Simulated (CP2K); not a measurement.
**PBE-D3(0)/TZV2P-GTH (core potential, ngrids 4) run of CH4N2S (thiourea)**

Aim: the energy difference between two shapes of CH4N2S (thiourea) at PBE-D3(0)/TZV2P-GTH (core potential, ngrids 4), from 2 runs. 

The results are computed with CP2K 2026.2.

3 further runs of the same task are left out: 3 set aside as unsound or not needed. Runs told in other sessions of the task aren't counted.

## 1. The molecule

CH4N2S has 8 atoms, charge 0, and is taken as a singlet. SMILES: `NC(N)=S`. The coordinates come from a PBE0-D4/def2-TZVP relaxation. This is one conformer, not always the lowest.

Bond lengths: N1–C2 1.355 Å, C2–N3 1.355 Å, C2–S4 1.656 Å, N1–H5 1.005 Å, N1–H6 1.007 Å, N3–H7 1.005 Å, N3–H8 1.007 Å. Angles: N1–C2–N3 114.9°, N1–C2–S4 122.5°, N3–C2–S4 122.5°, C2–N1–H5 115.6°, C2–N1–H6 120.3°, C2–N3–H7 115.6°, C2–N3–H8 120.3°, H5–N1–H6 117.1°, H7–N3–H8 117.1°.

## 2. Energy and one-electron properties at PBE-D3(0)/TZV2P-GTH (core potential, ngrids 4)

Input file molecule.xyz:

```xyz
8

N      0.139170     1.124690    -0.314810
C     -0.211140    -0.183550    -0.349750
N      0.125480    -0.894630     0.753200
S     -0.991870    -0.862260    -1.643000
H     -0.222080     1.691000    -1.061710
H      0.309600     1.581210     0.566090
H     -0.004930    -1.888350     0.685650
H      0.855790    -0.568120     1.364330
```

Input file qs.inp:

```
&GLOBAL
 PROJECT_NAME qs
 RUN_TYPE ENERGY_FORCE
 PRINT_LEVEL MEDIUM
&END GLOBAL

&FORCE_EVAL
 METHOD QS
 &DFT
  BASIS_SET_FILE_NAME GTH_BASIS_SETS
  POTENTIAL_FILE_NAME GTH_POTENTIALS
  &QS
   METHOD GAPW
   EPS_DEFAULT 1.0E-10
  &END QS
  &MGRID
   CUTOFF 280
   REL_CUTOFF 40
   NGRIDS 4
  &END MGRID
  &POISSON
   PERIODIC NONE
   POISSON_SOLVER MULTIPOLE
  &END POISSON
  &SCF
   SCF_GUESS ATOMIC
   EPS_SCF 1.0E-06
   MAX_SCF 80
   ADDED_MOS 10
   &DIAGONALIZATION
    ALGORITHM STANDARD
   &END DIAGONALIZATION
   &MIXING
    METHOD PULAY_MIXING
    ALPHA 0.2
    NBUFFER 4
   &END MIXING
  &END SCF
  &XC
   &XC_FUNCTIONAL
    &GGA_X_PBE
    &END GGA_X_PBE
    &GGA_C_PBE
    &END GGA_C_PBE
   &END XC_FUNCTIONAL
   &VDW_POTENTIAL
    POTENTIAL_TYPE PAIR_POTENTIAL
    &PAIR_POTENTIAL
     TYPE DFTD3
     PARAMETER_FILE_NAME dftd3.dat
     REFERENCE_FUNCTIONAL PBE
     R_CUTOFF 15
    &END PAIR_POTENTIAL
   &END VDW_POTENTIAL
  &END XC
  &LOCALIZE
   METHOD JACOBI
   OPERATOR BERRY
   EPS_LOCALIZATION 1.0E-5
   &PRINT
    &WANNIER_CENTERS
     IONS+CENTERS T
     FILENAME =centres.xyz
    &END WANNIER_CENTERS
    &WANNIER_SPREADS
     FILENAME =spreads.txt
    &END WANNIER_SPREADS
   &END PRINT
  &END LOCALIZE
  &PRINT
   &MOMENTS
    PERIODIC F
    REFERENCE COM
    MAX_MOMENT 2
   &END MOMENTS
   &MO ON
    ENERGIES T
    OCCUPATION_NUMBERS T
    NDIGITS 6
    &EACH
     QS_SCF 0
    &END EACH
    ADD_LAST NUMERIC
   &END MO
   &LOWDIN ON
   &END LOWDIN
   &HIRSHFELD OFF
   &END HIRSHFELD
   &EEQ_CHARGES ON
   &END EEQ_CHARGES
  &END PRINT
 &END DFT
 &SUBSYS
  &CELL
   ABC 8.8 10.6 10
   PERIODIC NONE
  &END CELL
  &TOPOLOGY
   COORD_FILE_NAME molecule.xyz
   COORD_FILE_FORMAT XYZ
   &CENTER_COORDINATES
   &END CENTER_COORDINATES
  &END TOPOLOGY
  &KIND N
   BASIS_SET TZV2P-GTH-q5
   POTENTIAL GTH-PBE-q5
  &END KIND
  &KIND C
   BASIS_SET TZV2P-GTH-q4
   POTENTIAL GTH-PBE-q4
  &END KIND
  &KIND S
   BASIS_SET TZV2P-GTH-q6
   POTENTIAL GTH-PBE-q6
  &END KIND
  &KIND H
   BASIS_SET TZV2P-GTH-q1
   POTENTIAL GTH-PBE-q1
  &END KIND
 &END SUBSYS
 &PRINT
  &FORCES ON
  &END FORCES
 &END PRINT
&END FORCE_EVAL
```

On the command line:

```bash
$ OMP_NUM_THREADS=1 cp2k.psmp -i qs.inp > qs.out 2>&1
```

Standard output:

```text
CP2K| version string:                                       CP2K version 2026.2
[...]
 GLOBAL| Method name                                                        CP2K
[...]
 GLOBAL| Run type                                                   ENERGY_FORCE
[...]
 DFT| Spin restricted Kohn-Sham (RKS) calculation                            RKS
 DFT| Multiplicity                                                             1
[...]
 DFT| Charge                                                                   0
[...]
 FUNCTIONAL| GGA_X_PBE:
[...]
 FUNCTIONAL| GGA_C_PBE:
[...]
 QS| Method:                                                                GAPW
[...]
 QS| Density cutoff [a.u.]:                                                140.0
[...]
 QS| Relative density cutoff [a.u.]:                                        20.0
[...]
                             - Atoms:                                          8
[...]
                             - Spherical basis functions:                    124
[...]
 Number of electrons:                                                         24
[...]
     1 NoMix/Diag. 0.20E+00    1.2     1.18424260       -38.0189787036 -3.80E+01
[...]
    26 Pulay/Diag. 0.20E+00    1.4     0.00000078       -38.1821761815 -1.82E-06
  *** SCF run converged in    26 steps ***
[...]
  Overlap energy of the core charge distribution:               0.00000062086506
  Self energy of the core charge distribution:                -92.85769502235171
  Core Hamiltonian energy:                                     26.48293713232873
  Hartree energy:                                              56.23712246921362
  Exchange-correlation energy:                                -10.34108534251609
  Dispersion energy:                                           -0.00169293580482
[...]
                     Mulliken Population Analysis
 #  Atom  Element  Kind  Atomic population                           Net charge
       1     N        1          5.515258                             -0.515258
       2     C        2          3.794502                              0.205498
       3     N        1          5.515446                             -0.515446
       4     S        3          6.158002                             -0.158002
       5     H        4          0.735983                              0.264017
       6     H        4          0.772708                              0.227292
       7     H        4          0.736731                              0.263269
       8     H        4          0.771370                              0.228630
 # Total charge                             24.000000                  0.000000
[...]
  Dipole moment [Debye]
    X=  0.2354409E+01 Y=  0.2035881E+01 Z=  0.3881783E+01  Total=      4.9755699
  Quadrupole moment [Debye*Angstrom]
[...]
 ENERGY| Total FORCE_EVAL ( QS ) energy [hartree]            -38.182175837944584
 FORCES| Atomic forces [hartree/bohr]
 FORCES|   Atom     x               y               z               |f|
 FORCES|      1  5.15857104E-03  6.40413114E-03 -1.11501974E-03   8.29861553E-03
 FORCES|      2 -1.82684028E-03 -1.65694698E-03 -3.13089303E-03   3.98563795E-03
 FORCES|      3 -1.27168044E-03 -3.02555481E-03  7.45917598E-03   8.14926127E-03
 FORCES|      4 -5.75236982E-03 -4.99149347E-03 -9.41591849E-03   1.21105032E-02
 FORCES|      5 -2.38163802E-03  4.28586755E-03 -4.79572574E-03   6.85856003E-03
 FORCES|      6  1.10863168E-03  3.86526809E-03  6.31114867E-03   7.48331204E-03
 FORCES|      7 -5.05812166E-04 -6.74451799E-03 -6.77642598E-05   6.76379781E-03
 FORCES|      8  5.59452677E-03  1.85579860E-03  4.74578051E-03   7.56737410E-03
 FORCES| Sum     1.23388759E-04 -7.44788028E-06 -9.21610250E-06
 FORCES| Total atomic force                                       1.23956417E-04
[...]
```

It also wrote centres.xyz:

```text
20
 Particles+Wannier centers. Iteration:1_0
  N         4.6072100000        6.5233650000        4.8245250000
  C         4.2569000000        5.2151250000        4.7895850000
  N         4.5935200000        4.5040450000        5.8925350000
  S         3.4761700000        4.5364150000        3.4963350000
  H         4.2459600000        7.0896750000        4.0776250000
  H         4.7776400000        6.9798850000        5.7054250000
  H         4.4631100000        3.5103250000        5.8249850000
  H         5.3238300000        4.8305550000        6.5036650000
  X         4.3951628086       -3.7350748104        4.3957613147
  X        -3.7744675783        4.7049358538       -3.7457253144
  X         3.7047422176        4.9087121394        4.2596686593
  X        -4.1974200418        4.7434996017       -4.6197660810
  X        -4.2708854756        3.9196164998       -4.1404127878
  X        -4.0952031960       -3.8122320508       -4.6476353973
  X         4.3240653537       -4.5665675551        4.8721876581
  X         4.2902673368        4.6984889348       -4.1422132110
  X         3.4217735751        4.0244056699        3.6194490195
  X        -3.9754803243       -4.3339473983        4.7255895144
  X         3.9926518978        4.6997964269        3.7406727655
  X         3.3286161706        4.9357310699        3.1920508592
```

Wall time 37 s (1 thread of Arm Neoverse N1, shared host); peak memory 0.72 GiB.

Atomic charges (e):

```
atom  Mulliken  Löwdin
  N1    -0.515  -0.055
  C2    +0.205  -0.276
  N3    -0.515  -0.055
  S4    -0.158  -0.007
  H5    +0.264  +0.109
  H6    +0.227  +0.087
  H7    +0.263  +0.109
  H8    +0.229  +0.088
```

## 3. The distorted shape

Input file molecule.xyz:

```xyz
8

N      0.070717     1.015525    -0.310703
C     -0.237577     0.031289    -0.368267
N      0.188238    -0.820615     0.617742
S     -0.960958    -0.939704    -1.619875
H     -0.251596     1.775296    -1.064033
H      0.367017     1.592560     0.447653
H      0.013828    -2.056474     0.680722
H      0.781036    -0.501643     1.255463
```

Input file job.inp:

```
&GLOBAL
    PROJECT job
    RUN_TYPE ENERGY_FORCE
    PRINT_LEVEL MEDIUM
&END

&FORCE_EVAL
    METHOD QUICKSTEP
    &DFT
        BASIS_SET_FILE_NAME GTH_BASIS_SETS
        POTENTIAL_FILE_NAME GTH_POTENTIALS
        &QS
            METHOD GAPW
            EPS_DEFAULT 1.0E-10
        &END
        &MGRID
            CUTOFF 280
            REL_CUTOFF 40
            NGRIDS 4
        &END
        &POISSON
            PERIODIC NONE
            POISSON_SOLVER MULTIPOLE
        &END
        &SCF
            SCF_GUESS ATOMIC
            EPS_SCF 1.0E-06
            MAX_SCF 80
            ADDED_MOS 10
            &DIAGONALIZATION
                ALGORITHM STANDARD
            &END
            &MIXING
                METHOD PULAY_MIXING
                ALPHA 0.2
                NBUFFER 4
            &END
        &END
        &XC
            &XC_FUNCTIONAL
                &GGA_X_PBE
                &END
                &GGA_C_PBE
                &END
            &END
            &VDW_POTENTIAL
                POTENTIAL_TYPE PAIR_POTENTIAL
                &PAIR_POTENTIAL
                    TYPE DFTD3
                    PARAMETER_FILE_NAME dftd3.dat
                    REFERENCE_FUNCTIONAL PBE
                    R_CUTOFF 15
                &END
            &END
        &END
        &LOCALIZE
            METHOD JACOBI
            OPERATOR BERRY
            EPS_LOCALIZATION 1.0E-5
            &PRINT
                &WANNIER_CENTERS
                    IONS+CENTERS T
                    FILENAME =centres.xyz
                &END
                &WANNIER_SPREADS
                    FILENAME =spreads.txt
                &END
            &END
        &END
        &PRINT
            &MOMENTS
                PERIODIC F
                REFERENCE COM
                MAX_MOMENT 2
            &END
            &MO ON
                ENERGIES T
                OCCUPATION_NUMBERS T
                NDIGITS 6
                &EACH
                    QS_SCF 0
                &END
                ADD_LAST NUMERIC
            &END
            &LOWDIN ON
            &END
            &HIRSHFELD OFF
            &END
            &EEQ_CHARGES ON
            &END
        &END
    &END
    &SUBSYS
        &CELL
            ABC 8.7 10.8 9.9
            PERIODIC NONE
        &END
        &TOPOLOGY
            COORD_FILE_NAME molecule.xyz
            COORD_FILE_FORMAT XYZ
            &CENTER_COORDINATES
            &END
        &END
        &KIND N
            BASIS_SET TZV2P-GTH-q5
            POTENTIAL GTH-PBE-q5
        &END
        &KIND C
            BASIS_SET TZV2P-GTH-q4
            POTENTIAL GTH-PBE-q4
        &END
        &KIND S
            BASIS_SET TZV2P-GTH-q6
            POTENTIAL GTH-PBE-q6
        &END
        &KIND H
            BASIS_SET TZV2P-GTH-q1
            POTENTIAL GTH-PBE-q1
        &END
    &END
    &PRINT
        &FORCES ON
        &END
    &END
&END
```

On the command line:

```bash
$ OMP_NUM_THREADS=1 cp2k.psmp job.inp > job.out
```

Standard output:

```text
CP2K| version string:                                       CP2K version 2026.2
[...]
 GLOBAL| Method name                                                        CP2K
[...]
 GLOBAL| Run type                                                   ENERGY_FORCE
[...]
 DFT| Spin restricted Kohn-Sham (RKS) calculation                            RKS
 DFT| Multiplicity                                                             1
[...]
 DFT| Charge                                                                   0
[...]
 FUNCTIONAL| GGA_X_PBE:
[...]
 FUNCTIONAL| GGA_C_PBE:
[...]
 QS| Method:                                                                GAPW
[...]
 QS| Density cutoff [a.u.]:                                                140.0
[...]
 QS| Relative density cutoff [a.u.]:                                        20.0
[...]
                             - Atoms:                                          8
[...]
                             - Spherical basis functions:                    124
[...]
 Number of electrons:                                                         24
[...]
     1 NoMix/Diag. 0.20E+00    1.2     0.97956490       -37.8655701614 -3.79E+01
[...]
    29 Pulay/Diag. 0.20E+00    1.4     0.00000070       -37.9501336411 -4.93E-07
  *** SCF run converged in    29 steps ***
[...]
  Overlap energy of the core charge distribution:               0.00010285167613
  Self energy of the core charge distribution:                -92.85769502235171
  Core Hamiltonian energy:                                     27.20208595541541
  Hartree energy:                                              55.71600843017369
  Exchange-correlation energy:                                -10.43947664244690
  Dispersion energy:                                           -0.00163378074701
[...]
                     Mulliken Population Analysis
 #  Atom  Element  Kind  Atomic population                           Net charge
       1     N        1          4.997632                              0.002368
       2     C        2          4.199904                             -0.199904
       3     N        1          5.467217                             -0.467217
       4     S        3          6.314049                             -0.314049
       5     H        4          0.695212                              0.304788
       6     H        4          0.742243                              0.257757
       7     H        4          0.725499                              0.274501
       8     H        4          0.858244                              0.141756
 # Total charge                             24.000000                  0.000000
[...]
  Dipole moment [Debye]
    X=  0.3102508E+01 Y=  0.3975520E+01 Z=  0.4510352E+01  Total=      6.7656185
  Quadrupole moment [Debye*Angstrom]
[...]
 ENERGY| Total FORCE_EVAL ( QS ) energy [hartree]            -37.950135240730262
 FORCES| Atomic forces [hartree/bohr]
 FORCES|   Atom     x               y               z               |f|
 FORCES|      1  1.69353585E-01  7.75830973E-01 -2.94255853E-02   7.94644701E-01
 FORCES|      2 -1.95477241E-01 -7.55202668E-01 -4.73892513E-02   7.81529374E-01
 FORCES|      3 -6.31075819E-02 -1.36061180E-01 -1.55734398E-02   1.50790396E-01
 FORCES|      4 -1.19864678E-02  1.92811314E-02 -1.33815854E-02   2.63534489E-02
 FORCES|      5  1.34775852E-02 -4.07023871E-02  2.41460667E-02   4.92073384E-02
 FORCES|      6  1.44655131E-02 -2.34620948E-03  2.62791801E-02   3.00890524E-02
 FORCES|      7  8.03701368E-03  1.06440484E-01 -1.68356657E-02   1.08062990E-01
 FORCES|      8  6.49502247E-02  3.27003367E-02  7.21680360E-02   1.02450325E-01
 FORCES| Sum    -2.87369642E-04 -5.95195881E-05 -1.22446519E-05
 FORCES| Total atomic force                                       2.93724061E-04
[...]
```

It also wrote centres.xyz:

```text
20
 Particles+Wannier centers. Iteration:1_0
  N         4.5106780000        6.5561140000        4.8215030000
  C         4.2023840000        5.5718780000        4.7639390000
  N         4.6281990000        4.7199740000        5.7499480000
  S         3.4790030000        4.6008850000        3.5123310000
  H         4.1883650000        7.3158850000        4.0681730000
  H         4.8069780000        7.1331490000        5.5798590000
  H         4.4537890000        3.4841150000        5.8129280000
  H         5.2209970000        5.0389460000        6.3876690000
  X        -3.9964427815       -3.9443131368       -4.6252680355
  X        -3.6878719680        4.9244373836       -3.7649046614
  X        -4.0340957963       -4.6249026780        4.6900789187
  X         3.3741269669        4.1716335357        3.7950748123
  X         4.3384564070       -3.8420647290        4.3965215856
  X        -4.3169853898        4.8790448278       -4.1384765274
  X         4.1769632493       -4.5346708253        4.9109081365
  X        -4.1566935141        4.0547221483       -4.1371826186
  X         3.8410101439        5.2110439507        4.2260682001
  X        -4.1370349415        5.0407931509       -4.6301775674
  X         3.9175651758        4.6698888188        3.4683219523
  X         3.1890419711        4.9713725238        3.2382414037
```

It also wrote spreads.txt:

```text
12
1_0
     1      1.97784177      1.90456533
     2      1.82940367      1.76457785
     3      2.08284482      1.99999835
     4      4.23847007      3.91190798
     5      2.24697488      2.15352407
     6      3.35666824      3.13298935
     7      1.91833264      1.84618370
     8      2.42025897      2.30893105
     9      3.04408073      2.87317576
    10      2.18613347      2.09730868
    11      5.52387292      4.94419758
    12      4.23213086      3.90034858
 Total    35.0570130274   32.8377082770
```

Wall time 42 s (1 thread of Arm Neoverse N1, shared host); peak memory 0.73 GiB.

Atomic charges (e):

```
atom  Mulliken  Löwdin
  N1    +0.002  +0.032
  C2    -0.200  -0.358
  N3    -0.467  -0.067
  S4    -0.314  -0.153
  H5    +0.305  +0.208
  H6    +0.258  +0.134
  H7    +0.275  +0.203
  H8    +0.142  +0.002
```

## 4. Summary of results

At PBE-D3(0)/TZV2P-GTH (core potential, ngrids 4):

| quantity | value |
| --- | --- |
| first shape: total energy | -38.18218 Eh |
| first shape: dipole moment | 4.98 D |
| first shape: HOMO energy | -4.84 eV |
| first shape: LUMO energy | -1.06 eV |
| first shape: HOMO–LUMO gap | 3.78 eV |
| first shape: dispersion energy | -4.44 kJ/mol |
| first shape: largest force on an atom | 0.623 eV/Å |
| distorted shape: total energy | -37.95014 Eh |
| distorted shape: dipole moment | 6.77 D |
| distorted shape: HOMO energy | -4.07 eV |
| distorted shape: LUMO energy | -1.04 eV |
| distorted shape: HOMO–LUMO gap | 3.04 eV |
| distorted shape: dispersion energy | -4.29 kJ/mol |
| distorted shape: largest force on an atom | 40.862 eV/Å |
| energy change with the atoms displaced | 6.314 eV |

**Reading.** With the atoms displaced the energy rises by 6.31 eV (146 kcal/mol). The first shape isn't relaxed at this level, so the change isn't measured from a minimum. The largest force (first shape) is 0.62 eV/Å: the shape isn't a stationary point for this species at this level.
